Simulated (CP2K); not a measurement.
# C3H8S2 (1,2-propanedithiol): GFN2-xTB

What is the vertical electron affinity of C3H8S2 (1,2-propanedithiol) at GFN2-xTB? 

The calculation is run with CP2K 2026.2.

1 further run of the same task is left out (set aside as unsound or not needed).

## 1. Starting point

C3H8S2 has 13 atoms, charge 0, and is taken as a singlet. SMILES: `CC(S)CS`. Geometry: relaxed at GFN2-xTB. This is one conformer, not always the lowest.

Bond lengths: C1–C2 1.520 Å, C2–S3 1.838 Å, C2–C4 1.521 Å, C4–S5 1.824 Å, C1–H6 1.088 Å, C1–H7 1.089 Å, C1–H8 1.087 Å, C2–H9 1.093 Å, S3–H10 1.332 Å, C4–H11 1.091 Å, C4–H12 1.092 Å, S5–H13 1.332 Å. Some angles: C1–C2–S3 110.2°, C1–C2–C4 111.6°, S3–C2–C4 110.9°, C2–C4–S5 113.0°, C1–C2–H9 110.4°, S3–C2–H9 103.6°, C4–C2–H9 109.8°, C2–C1–H6 110.1°, C2–C1–H7 110.5°, C2–C1–H8 110.3°.

## 2. Energy and forces at GFN2-xTB

Contents of run.inp:

```
&GLOBAL
    PROJECT run
    RUN_TYPE ENERGY_FORCE
    PRINT_LEVEL MEDIUM
&END GLOBAL

&FORCE_EVAL
    METHOD Quickstep
    &DFT
        CHARGE 0
        MULTIPLICITY 1
        ! Quickstep
        &QS
            METHOD XTB
            EPS_DEFAULT 1.0E-10
            &XTB
                GFN_TYPE TBLITE
                &TBLITE
                    METHOD GFN2
                &END TBLITE
                CHECK_ATOMIC_CHARGES F
            &END XTB
        &END QS
        ! cluster boundary conditions
        &POISSON
            PERIODIC NONE
            POISSON_SOLVER ANALYTIC
        &END POISSON
        &SCF
            SCF_GUESS ATOMIC
            EPS_SCF 1.0E-06
            MAX_SCF 150
            ADDED_MOS 4
            &DIAGONALIZATION
                ALGORITHM STANDARD
            &END DIAGONALIZATION
            &MIXING
                METHOD DIRECT_P_MIXING
                ALPHA 0.4
            &END MIXING
            &SMEAR ON
                METHOD FERMI_DIRAC
                ELECTRONIC_TEMPERATURE [K] 300
            &END SMEAR
        &END SCF
        &PRINT
            &MOMENTS
                PERIODIC F
                REFERENCE COM
                MAX_MOMENT 1
            &END MOMENTS
            &MO ON
                ENERGIES T
                OCCUPATION_NUMBERS T
                NDIGITS 6
                &EACH
                    QS_SCF 0
                &END EACH
                ADD_LAST NUMERIC
            &END MO
            &HIRSHFELD OFF
            &END HIRSHFELD
        &END PRINT
    &END DFT
    ! structure
    &SUBSYS
        &CELL
            ABC [angstrom] 12.6 10.7 11.8
            PERIODIC NONE
        &END CELL
        &COORD
            C     -1.481300    -0.155790     0.569820
            C     -0.245600     0.436830    -0.088300
            S      0.752910     1.360410     1.148510
            C      0.591860    -0.632850    -0.771960
            S      1.897550     0.058470    -1.842200
            H     -2.132660    -0.594110    -0.183620
            H     -1.200890    -0.932020     1.280340
            H     -2.033320     0.617290     1.098880
            H     -0.529890     1.203160    -0.813800
            H      0.922350     0.333210     1.979490
            H     -0.034430    -1.225950    -1.439360
            H      1.058690    -1.296000    -0.041080
            H      2.434740     0.827350    -0.896710
        &END COORD
        &TOPOLOGY
            &CENTER_COORDINATES
            &END CENTER_COORDINATES
        &END TOPOLOGY
    &END SUBSYS
    &PRINT
        &FORCES ON
        &END FORCES
    &END PRINT
&END FORCE_EVAL
```

Started as:

```
OMP_NUM_THREADS=1 cp2k.psmp -i run.inp > run.out 2>&1
```

The log of the run:

```text
CP2K| version string:                                       CP2K version 2026.2
[...]
 GLOBAL| Method name                                                        CP2K
[...]
 GLOBAL| Run type                                                   ENERGY_FORCE
[...]
                             - Atoms:                                         13
[...]
                             - Spherical basis functions:                     38
[...]
 Number of electrons:                                                         32
[...]
  *** SCF run converged in    12 steps ***
[...]
  Fermi energy:                                                -0.25002116297966
[...]
 TB_DIPOLE| Moment [Debye]         -1.40596628      -1.26102835       1.33333918
 TB_DIPOLE| Derivative [a.u.]       0.00000000       0.00000000       0.00000000
[...]
 ENERGY| Total FORCE_EVAL ( QS ) energy [hartree]            -16.987258558213050
 FORCES| Atomic forces [hartree/bohr]
 FORCES|   Atom     x               y               z               |f|
 FORCES|      1 -4.06693397E-05 -1.44132151E-05 -6.14147173E-05   7.50566683E-05
 FORCES|      2  1.69722929E-05 -5.51964587E-06  1.61083841E-04   1.62069519E-04
 FORCES|      3 -3.30992015E-05  2.12427758E-04 -2.20567990E-04   3.08011928E-04
 FORCES|      4  3.76585539E-05  1.39195651E-05 -3.48254961E-05   5.31482470E-05
 FORCES|      5 -4.62408494E-05 -7.86554508E-05 -7.38851531E-05   1.17404906E-04
 FORCES|      6 -1.48865468E-05  9.08461578E-07  1.30130608E-05   1.97932900E-05
 FORCES|      7 -8.35364761E-06  7.88749153E-07  4.78368536E-06   9.65863341E-06
 FORCES|      8  1.01013075E-05  1.21204494E-05 -1.15510051E-06   1.58201127E-05
 FORCES|      9  8.05227119E-06  1.33308379E-05 -1.83192426E-05   2.40446452E-05
 FORCES|     10  4.46362746E-05 -2.29619388E-04  1.10552108E-04   2.58726166E-04
 FORCES|     11  5.88017969E-06 -4.28873270E-06  1.18012800E-05   1.38650622E-05
 FORCES|     12  2.92676543E-06 -3.59562767E-06  1.11601827E-05   1.20848737E-05
 FORCES|     13  1.70219398E-05  8.25962382E-05  9.77735410E-05   1.29118358E-04
[...]
```

Run time: 0.5 s. Hardware: 1 thread of Arm Neoverse N1, shared host; peak memory 0.14 GiB.

## 3. The doublet anion

Contents of qs.inp:

```
&GLOBAL
   PROJECT qs
   RUN_TYPE ENERGY_FORCE
   PRINT_LEVEL MEDIUM
&END GLOBAL

&FORCE_EVAL
   METHOD QUICKSTEP
   &DFT
      CHARGE -1
      MULTIPLICITY 2
      UNRESTRICTED_KOHN_SHAM T
      &QS
         METHOD XTB
         EPS_DEFAULT 1.0E-10
         &XTB
            GFN_TYPE TBLITE
            &TBLITE
               METHOD GFN2
            &END TBLITE
            CHECK_ATOMIC_CHARGES F
         &END XTB
      &END QS
      &POISSON
         PERIODIC NONE
         POISSON_SOLVER ANALYTIC
      &END POISSON
      &SCF
         SCF_GUESS ATOMIC
         EPS_SCF 1.0E-06
         MAX_SCF 150
         ADDED_MOS 4
         &DIAGONALIZATION
            ALGORITHM STANDARD
         &END DIAGONALIZATION
         &MIXING
            METHOD DIRECT_P_MIXING
            ALPHA 0.4
         &END MIXING
         &SMEAR ON
            METHOD FERMI_DIRAC
            ELECTRONIC_TEMPERATURE [K] 300
         &END SMEAR
      &END SCF
      &PRINT
         &MOMENTS
            PERIODIC F
            REFERENCE COM
            MAX_MOMENT 1
         &END MOMENTS
         &MO ON
            ENERGIES T
            OCCUPATION_NUMBERS T
            NDIGITS 6
            &EACH
               QS_SCF 0
            &END EACH
            ADD_LAST NUMERIC
         &END MO
         &HIRSHFELD OFF
         &END HIRSHFELD
      &END PRINT
   &END DFT
   &SUBSYS
      &CELL
         ABC [angstrom] 12.6 10.7 11.8
         PERIODIC NONE
      &END CELL
      &COORD
         C     -1.481300    -0.155790     0.569820
         C     -0.245600     0.436830    -0.088300
         S      0.752910     1.360410     1.148510
         C      0.591860    -0.632850    -0.771960
         S      1.897550     0.058470    -1.842200
         H     -2.132660    -0.594110    -0.183620
         H     -1.200890    -0.932020     1.280340
         H     -2.033320     0.617290     1.098880
         H     -0.529890     1.203160    -0.813800
         H      0.922350     0.333210     1.979490
         H     -0.034430    -1.225950    -1.439360
         H      1.058690    -1.296000    -0.041080
         H      2.434740     0.827350    -0.896710
      &END COORD
      &TOPOLOGY
         &CENTER_COORDINATES
         &END CENTER_COORDINATES
      &END TOPOLOGY
   &END SUBSYS
   &PRINT
      &FORCES ON
      &END FORCES
   &END PRINT
&END FORCE_EVAL
```

Started as:

```
OMP_NUM_THREADS=1 cp2k.psmp qs.inp > qs.out
```

The log of the run:

```text
CP2K| version string:                                       CP2K version 2026.2
[...]
 GLOBAL| Method name                                                        CP2K
[...]
 GLOBAL| Run type                                                   ENERGY_FORCE
[...]
                             - Atoms:                                         13
[...]
                             - Spherical basis functions:                     38
[...]
 Number of electrons:                                                         17
[...]
  *** SCF run converged in    20 steps ***
[...]
  Fermi energy:                                                -0.03138100728554
[...]
 TB_DIPOLE| Moment [Debye]         -1.96829939      -1.34508417       0.84145767
 TB_DIPOLE| Derivative [a.u.]       0.00000000       0.00000000       0.00000000
[...]
 ENERGY| Total FORCE_EVAL ( QS ) energy [hartree]            -17.111841778367054
 FORCES| Atomic forces [hartree/bohr]
 FORCES|   Atom     x               y               z               |f|
 FORCES|      1  2.07687681E-03  4.82880098E-04 -3.50898943E-03   4.10604399E-03
 FORCES|      2 -1.14339812E-02 -3.06520446E-02 -1.28091262E-02   3.51334239E-02
 FORCES|      3  2.48349264E-02  4.55171713E-02  1.82260338E-02   5.49615753E-02
 FORCES|      4 -2.24631660E-02  4.70451664E-04  2.02993154E-02   3.02799828E-02
 FORCES|      5  2.26802977E-02  5.77434973E-03 -3.70155804E-02   4.37937462E-02
 FORCES|      6 -3.21644075E-03 -2.39176471E-03 -1.17753127E-03   4.17763204E-03
 FORCES|      7  1.15552282E-03 -9.64694018E-04  1.21601339E-03   1.93508556E-03
 FORCES|      8 -8.39292091E-04  2.27880641E-03  1.62537121E-03   2.92219120E-03
 FORCES|      9 -2.24827125E-04  9.23997914E-04 -1.35665001E-03   1.65674941E-03
 FORCES|     10 -6.41530162E-03 -1.84914867E-02 -1.44281796E-03   1.96258222E-02
 FORCES|     11  1.33994402E-03 -1.28910841E-03 -3.02718637E-03   3.55261985E-03
 FORCES|     12 -9.70782261E-04 -2.71033894E-03  6.10578262E-03   6.75047679E-03
 FORCES|     13 -6.52377673E-03  1.05178023E-03  1.28653652E-02   1.44631783E-02
[...]
```

Wall time 0.57 s (1 thread of Arm Neoverse N1, shared host); peak memory 0.14 GiB.

## 4. What came out

At GFN2-xTB:

| quantity | value |
| --- | --- |
| singlet C3H8S2: total energy | -16.98726 Eh |
| singlet C3H8S2: dipole moment (from atomic charges alone) | 2.31 D |
| singlet C3H8S2: HOMO energy | -10.18 eV |
| singlet C3H8S2: LUMO energy | -5.93 eV |
| singlet C3H8S2: HOMO–LUMO gap | 4.25 eV |
| singlet C3H8S2: largest force on an atom | 0.016 eV/Å |
| doublet anion: total energy | -17.11184 Eh |
| doublet anion: HOMO energy (highest over α and β) | -0.90 eV |
| doublet anion: LUMO energy (lowest over α and β) | -0.80 eV |
| doublet anion: largest force on an atom | 2.826 eV/Å |
| vertical electron affinity (to the doublet anion) | 3.390 eV |

In words: At fixed nuclei the extra electron is bound by 3.39 eV (327 kJ/mol). A minimal valence basis can't be trusted even for the sign of an electron affinity. xTB total energies overstate such differences by several eV unless an empirical shift is taken off; none is applied here. The dipole (singlet C3H8S2) comes from point charges on the atoms alone, without atomic dipoles, so it is partial.
